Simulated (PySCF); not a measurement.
## Computed properties of fluorine (F2), SMILES FF

fluorine (F2), SMILES FF. Geometry: r2SCAN-D4/def2-TZVPD. All values are computed for the isolated molecule unless a solvent is named; none is compared with measurement here.

**Structure.** The optimised structure has D∞h symmetry. All 1 harmonic modes at r2SCAN-D4/def2-TZVPD (PySCF) are real, so it is a minimum.

**Vibrations.** No mode carries more than 0.5 km/mol of infrared intensity. The softest mode is at 1046 cm⁻¹ and the zero-point energy is 1.5 kcal/mol.

**Electronic structure.** CAM-B3LYP/def2-TZVPD (PySCF) places the frontier levels at -13.44 and -2.61 eV, a gap of 10.83 eV, and gives a dipole moment of 0.00 D and a mean polarisability of 8.6 bohr³. PBE/def2-TZVPD (PySCF) at the same geometry gives -9.40 and -5.59 eV, so its gap is 7.02 eV narrower. An orbital gap is neither the optical nor the fundamental gap.

**Excitations.** TDDFT-M06-2X/def2-TZVPD (PySCF) has S1 at 4.29 eV (289 nm, f = 0.000, dark); the most intense of the 10 singlets computed lies at 12.98 eV (f = 0.35). Strengths of degenerate partners are summed. T1 (TDA) is at 3.23 eV. TDDFT-PBE/def2-TZVPD (PySCF) puts S1 at 4.42 eV. No vertical singlet excitation falls in the visible range (under 3.1 eV).

**NMR.** GIAO shifts at HF/pcSseg-2 (PySCF) (non-relativistic, atoms alike by connectivity averaged): ¹⁹F at 368.1 ppm against CFCl3.

**Solvation.** SMD-B3LYP/6-31G* (PySCF) gives 2.1 kcal/mol in water, 0.5 kcal/mol in benzene, 0.4 kcal/mol in diethylether (1 M in both phases, gas-phase geometry); of these solvents diethylether holds the molecule best.
